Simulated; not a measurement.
The input, for the program:

```yaml
crystal:
  periodic: [false, false, false]
  atoms:
    - {symbol: Fe, position_ang: [0.000000, 0.000000, 0.000000]}
    - {symbol: Si, position_ang: [0.000000, 0.000000, 2.013600]}
basis:
  gaussian: {orbitals: def2-SVP}
total_charge: 1
magnetization: {spin_polarized: false, initial_magnetization: 1}
correlation: {method: ccsdt_q, electrons: outside_noble_gas}
```

```sh
$ dft run in.yaml --threads 1 --pin off --events-out ev --progress --plain --max-ram 2816MiB --backend cpu
```

The program prints:

```
819 factors; integrals over basis functions are off by at most 2.2e-7 eV
mean field evaluation 1: about -42113.4356 eV, gradient 1.8e2 eV
mean field evaluation 2: about -42113.4887 eV, gradient 1.8e2 eV
mean field evaluation 4: about -42184.5511 eV, gradient 2.8e1 eV
mean field evaluation 8: about -42192.1479 eV, gradient 1.4e1 eV
mean field evaluation 16: about -42193.1208 eV, gradient 1.6e-1 eV
mean field evaluation 32: about -42193.4382 eV, gradient 2.8e0 eV
mean field evaluation 64: about -42190.5786 eV, gradient 3.3e1 eV
mean field evaluation 96: about -42192.2387 eV, gradient 2.2e-1 eV
mean field evaluation 128: about -42193.0483 eV, gradient 2.2e-6 eV
mean field evaluation 160: about -42192.2199 eV, gradient 3.1e-6 eV
...
mean field -42193.47549255 eV, -1550.5816245863 hartree, gradient 1.1e-6 eV, S^2 0.750000; 54 other end points of the search recorded, 0 dependent functions left out
...
determinant -42193.47549255 eV, -1550.5816245863 hartree, with singles and doubles -42201.15010240 eV, -1550.8636612962 hartree
determinant -42193.12109419 eV, -1550.5686006869 hartree, with singles and doubles -42201.12886605 eV, -1550.8628808746 hartree
determinant -42193.04828987 eV, -1550.5659251774 hartree, with singles and doubles -42200.48630117 eV, -1550.8392670510 hartree
determinant -42192.76405832 eV, -1550.5554798607 hartree, with singles and doubles -42200.33379984 eV, -1550.8336627304 hartree
determinant -42192.46277721 eV, -1550.5444079840 hartree, with singles and doubles -42199.85965978 eV, -1550.8162384047 hartree
determinant -42192.23921534 eV, -1550.5361922367 hartree, with singles and doubles -42201.18184226 eV, -1550.8648277145 hartree
determinant -42192.22326333 eV, -1550.5356060114 hartree, with singles and doubles -42199.82465676 eV, -1550.8149520674 hartree
determinant -42192.21987935 eV, -1550.5354816523 hartree, with singles and doubles -42199.80197658 eV, -1550.8141185862 hartree
determinant -42192.15608044 eV, -1550.5331370857 hartree, with singles and doubles -42201.10867379 eV, -1550.8621388230 hartree
determinant -42192.07250068 eV, -1550.5300655862 hartree, with singles and doubles -42199.65186932 eV, -1550.8086022461 hartree
determinant -42191.86285518 eV, -1550.5223612559 hartree, with singles and doubles -42201.56872012 eV, -1550.8790452136 hartree
determinant -42191.83198552 eV, -1550.5212268169 hartree, with singles and doubles -42199.56790325 eV, -1550.8055165498 hartree
determinant -42191.75959503 eV, -1550.5185665155 hartree, with singles and doubles -42199.81134146 eV, -1550.8144627391 hartree
determinant -42191.65937508 eV, -1550.5148835003 hartree, with singles and doubles -42201.29042257 eV, -1550.8688179675 hartree
determinant -42191.64871321 eV, -1550.5144916837 hartree, with singles and doubles -42199.64836967 eV, -1550.8084736365 hartree
determinant -42191.39857551 eV, -1550.5052992930 hartree, with singles and doubles -42197.50743778 eV, -1550.7297958406 hartree
determinant -42191.34876296 eV, -1550.5034687154 hartree, with singles and doubles -42201.10895920 eV, -1550.8621493114 hartree
determinant -42191.28143417 eV, -1550.5009944279 hartree, with singles and doubles -42198.08830895 eV, -1550.7511424622 hartree
determinant -42191.27293610 eV, -1550.5006821297 hartree, with singles and doubles -42198.09035671 eV, -1550.7512177163 hartree
determinant -42191.12063146 eV, -1550.4950850373 hartree, with singles and doubles -42200.08913653 eV, -1550.8246715198 hartree
determinant -42191.11619158 eV, -1550.4949218749 hartree, with singles and doubles -42197.98509593 eV, -1550.7473494539 hartree
determinant -42190.84915303 eV, -1550.4851083891 hartree, with singles and doubles -42198.19729360 eV, -1550.7551475745 hartree
determinant -42190.80061954 eV, -1550.4833248162 hartree, with singles and doubles -42200.14793913 eV, -1550.8268324752 hartree
determinant -42190.76847499 eV, -1550.4821435260 hartree, with singles and doubles -42199.43651589 eV, -1550.8006881534 hartree
determinant -42190.68731629 eV, -1550.4791609987 hartree, with singles and doubles -42197.79203590 eV, -1550.7402546285 hartree
determinant -42190.68625310 eV, -1550.4791219270 hartree, with singles and doubles -42199.80101754 eV, -1550.8140833422 hartree
determinant -42190.68340831 eV, -1550.4790173831 hartree, with singles and doubles -42200.13576835 eV, -1550.8263852075 hartree
determinant -42190.63561763 eV, -1550.4772611080 hartree, with singles and doubles -42197.60701951 eV, -1550.7334554015 hartree
determinant -42190.62380194 eV, -1550.4768268895 hartree, with singles and doubles -42197.58872491 eV, -1550.7327830873 hartree
determinant -42190.60976593 eV, -1550.4763110756 hartree, with singles and doubles -42197.41179463 eV, -1550.7262810195 hartree
determinant -42190.51250251 eV, -1550.4727367107 hartree, with singles and doubles -42197.13688834 eV, -1550.7161783997 hartree
determinant -42190.34735550 eV, -1550.4666676700 hartree, with singles and doubles -42197.08647291 eV, -1550.7143256669 hartree
determinant -42190.32461609 eV, -1550.4658320122 hartree, with singles and doubles -42198.75025086 eV, -1550.7754683789 hartree
determinant -42190.09968458 eV, -1550.4575659318 hartree, with singles and doubles -42202.28886886 eV, -1550.9055101917 hartree
determinant -42190.03021415 eV, -1550.4550129404 hartree, with singles and doubles -42196.61813751 eV, -1550.6971146586 hartree
determinant -42189.99872695 eV, -1550.4538558073 hartree, with singles and doubles -42199.38209935 eV, -1550.7986883825 hartree
determinant -42190.09968458 eV, -1550.4575659318 hartree, with singles and doubles -42202.83028623 eV, -1550.9254069131 hartree
unrestricted determinant -42198.01526263 eV, -1550.7484580598 hartree, S^2 3.5461
14 core orbitals not correlated: weight in the atoms' cores, before any rotation towards them, 0.999 or more for the frozen orbitals, at most 0.000 for the correlated occupied ones
reference -42190.09968458 eV, -1550.4575659318 hartree; 6, 5 occupied and 29, 30 virtual orbitals, 819 factors
second order -17.43855346 eV of doubles, -0.02773340 eV of singles
...
the amplitudes didn't converge, or were refused; trying again from first-order amplitudes
...
the amplitudes didn't converge, or were refused; trying again from the screening CCSD amplitudes
...
cycle 289  -15.15735005 eV  change   -5.1e-6 eV  update   2.5e-7
cycle 290  -15.15735164 eV  change   -1.6e-6 eV  update   2.4e-7
cycle 291  -15.15735369 eV  change   -2.0e-6 eV  update   2.3e-7
cycle 292  -15.15735203 eV  change    1.7e-6 eV  update   2.2e-7
cycle 293  -15.15735229 eV  change   -2.5e-7 eV  update   2.0e-7
cycle 294  -15.15735329 eV  change   -1.0e-6 eV  update   1.8e-7
cycle 295  -15.15735363 eV  change   -3.3e-7 eV  update   1.6e-7
cycle 296  -15.15735503 eV  change   -1.4e-6 eV  update   1.5e-7
cycle 297  -15.15735741 eV  change   -2.4e-6 eV  update   1.3e-7
cycle 298  -15.15735764 eV  change   -2.3e-7 eV  update   1.1e-7
perturbative correction 3.77635394 eV, 0.1387784476 hartree
WARN: the results are in doubt because among natural orbitals full CI differs from the method by -1.892 eV
WARN: the results are in doubt because a second pair is broken (1.05)
Total energy: -42201.48068828 eV, -1550.8758101034 hartree
In doubt: a second pair is broken (1.05)
In doubt: among natural orbitals full CI differs from the method by -1.892 eV
```

The determinant lies 3.38 eV above the lowest one of its kind in the log. The T1 diagnostic is 0.127, too large for the energy to be relied on.

Ran on 1 thread of AMD EPYC 7R13, shared host: 7 min wall, 0.56 GiB peak host memory.
